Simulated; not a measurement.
Born–Oppenheimer molecular dynamics of AlF2 (3 atoms, charge 0, multiplicity 2). It starts from a relaxed structure.

The calculation used UKS PBE-D4/STO-3G.

```
ensemble                      : NVE (velocity Verlet)
time step                     : 1 fs
steps asked                   : 166
starting velocities drawn for : 300 K
seed                          : 369027
```

First frame:

```xyz
3
Properties=species:S:1:pos:R:3
F 0.451 -1.322 0.096
Al 0.469 0.336 0.296
F -0.930 0.921 -0.405
```

(1) What does the run give?

(2) What happens to the structure?

(3) How do temperature and energy run in time?

Results:

(1) The run went to its last step.

| Item | Value |
| --- | --- |
| steps done | 166 |
| time covered | 166 fs |
| mean temperature over the second half | 148 K |
| spread of the potential energy over the second half | 4.1 meV per atom |
| mean potential energy of the second half above the start | 6.6 meV per atom |

The conserved energy stayed within 0.088 meV per atom of its start (net change 0 meV per atom), so the integration is sound. The temperature averaged 0.49 of the 300 K drawn at the start: a run that starts near a minimum puts about half its kinetic energy into the potential. A run of 0.17 ps of so small a system gives no equilibrium averages. Limits of this set-up: minimal basis.

(2) The same pairs are bonded in the first frame and the last. Pairs count as bonded within 1.25 times the sum of covalent radii (0.12 Å more for H–H). Another seed would give other details.

(3) 
| time (fs) | T (K) | potential energy less start (eV) | conserved less start (meV/atom) |
| --- | --- | --- | --- |
| 0.0 | 300 | 0.000 | 0.00 |
| 5.0 | 141 | 0.021 | 0.05 |
| 10.0 | 27 | 0.036 | 0.09 |
| 15.0 | 212 | 0.011 | 0.02 |
| 20.0 | 254 | 0.006 | 0.01 |
| 25.0 | 47 | 0.033 | 0.07 |
| 30.0 | 46 | 0.033 | 0.07 |
| 35.0 | 250 | 0.006 | 0.01 |
| 40.0 | 203 | 0.013 | 0.02 |
| 45.0 | 18 | 0.037 | 0.09 |
| 50.0 | 137 | 0.021 | 0.05 |
| 55.0 | 297 | 0.000 | 0.00 |
| 60.0 | 144 | 0.020 | 0.05 |
| 65.0 | 32 | 0.035 | 0.08 |
| 70.0 | 206 | 0.012 | 0.03 |
| 75.0 | 270 | 0.004 | 0.01 |
| 80.0 | 69 | 0.030 | 0.07 |
| 85.0 | 43 | 0.033 | 0.07 |
| 90.0 | 245 | 0.007 | 0.01 |
| 95.0 | 203 | 0.013 | 0.02 |
| 100.0 | 16 | 0.037 | 0.08 |
| 105.0 | 108 | 0.025 | 0.05 |
| 110.0 | 280 | 0.003 | 0.00 |
| 115.0 | 165 | 0.018 | 0.04 |
| 120.0 | 30 | 0.035 | 0.09 |
| 125.0 | 197 | 0.013 | 0.03 |
| 130.0 | 286 | 0.002 | 0.00 |
| 135.0 | 86 | 0.028 | 0.07 |
| 140.0 | 46 | 0.033 | 0.08 |
| 145.0 | 238 | 0.008 | 0.01 |
| 150.0 | 214 | 0.011 | 0.02 |
| 155.0 | 20 | 0.036 | 0.08 |
| 160.0 | 92 | 0.027 | 0.06 |
| 165.0 | 277 | 0.003 | 0.00 |

The run took 2.9 min on 1 thread of Arm Neoverse N1, on a shared host, peak memory 0.1 GiB.
